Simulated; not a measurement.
Born–Oppenheimer molecular dynamics of FH7Si2 (10 atoms, charge 0, multiplicity 1). It starts from a rough guess of a transition structure, not a stationary point.

Level of theory: UKS BLYP-D4/STO-3G.

```yaml
ensemble: NVE (velocity Verlet)
time_step: 0.5 fs
steps_asked: 150
starting_velocities_drawn_for: 1000 K
seed: 41777
```

First frame:

```xyz
10
Properties=species:S:1:pos:R:3
Si -0.175 -0.870 0.195
F 1.673 -0.660 -0.549
H -0.211 -2.018 -0.696
H -1.111 -1.288 1.264
Si -0.682 1.277 -0.467
H 1.763 -0.823 0.646
H 1.217 -0.943 1.450
H -0.194 2.281 0.485
H -0.140 1.625 -1.780
H -2.139 1.418 -0.547
```

Task: What does the run give?

Result: The run went to its last step.

- steps done: 150
- time covered: 75 fs
- mean temperature over the second half: 1718 K
- spread of the potential energy over the second half: 12.7 meV per atom
- mean potential energy of the second half above the start: -74.3 meV per atom

The conserved energy stayed within 0.76 meV per atom of its start (net change -0.07 meV per atom), so the integration is sound. The system heated up, since it started high on the potential surface and ran downhill. A run of 0.075 ps of so small a system gives no equilibrium averages. The orbitals stay closed-shell, which can raise the energy where a bond breaks towards radicals; this wasn't checked here. Limits of this set-up: minimal basis.

Task: What happens to the structure?

Result: The step under study would form Si1–H7, F2–H6 and break Si1–F2, H6–H7. These pairs go: Si1–H7 1.88 → 1.54 Å, F2–H6 1.21 → 1.06 Å, Si1–F2 2.00 → 4.01 Å, H6–H7 0.98 → 2.89 Å. In the last frame they stand as after the step (other bonds may differ from the relaxed reactants and products). It ends as FH + H6Si2. Pairs count as bonded within 1.25 times the sum of covalent radii (0.12 Å more for H–H). Another seed would give other details.

Task: How do temperature and energy run in time?

Result: 
```json
{"time (fs)": "0.0", "T (K)": "1000", "potential energy less start (eV)": "0.000", "conserved less start (meV/atom)": "0.00"}
{"time (fs)": "6.0", "T (K)": "1201", "potential energy less start (eV)": "-0.207", "conserved less start (meV/atom)": "0.14"}
{"time (fs)": "12.0", "T (K)": "1317", "potential energy less start (eV)": "-0.326", "conserved less start (meV/atom)": "0.19"}
{"time (fs)": "18.0", "T (K)": "1102", "potential energy less start (eV)": "-0.106", "conserved less start (meV/atom)": "0.01"}
{"time (fs)": "24.0", "T (K)": "1216", "potential energy less start (eV)": "-0.222", "conserved less start (meV/atom)": "0.14"}
{"time (fs)": "30.0", "T (K)": "1554", "potential energy less start (eV)": "-0.570", "conserved less start (meV/atom)": "0.33"}
{"time (fs)": "36.0", "T (K)": "1901", "potential energy less start (eV)": "-0.935", "conserved less start (meV/atom)": "-0.37"}
{"time (fs)": "42.0", "T (K)": "1883", "potential energy less start (eV)": "-0.914", "conserved less start (meV/atom)": "-0.10"}
{"time (fs)": "48.0", "T (K)": "1737", "potential energy less start (eV)": "-0.761", "conserved less start (meV/atom)": "0.05"}
{"time (fs)": "54.0", "T (K)": "1807", "potential energy less start (eV)": "-0.838", "conserved less start (meV/atom)": "-0.32"}
{"time (fs)": "60.0", "T (K)": "1614", "potential energy less start (eV)": "-0.634", "conserved less start (meV/atom)": "0.09"}
{"time (fs)": "66.0", "T (K)": "1736", "potential energy less start (eV)": "-0.761", "conserved less start (meV/atom)": "0.08"}
{"time (fs)": "72.0", "T (K)": "1573", "potential energy less start (eV)": "-0.589", "conserved less start (meV/atom)": "0.29"}
```

Run time: 7.7 min on 1 thread of Arm Neoverse N1, on a shared host, peak memory 0.11 GiB.
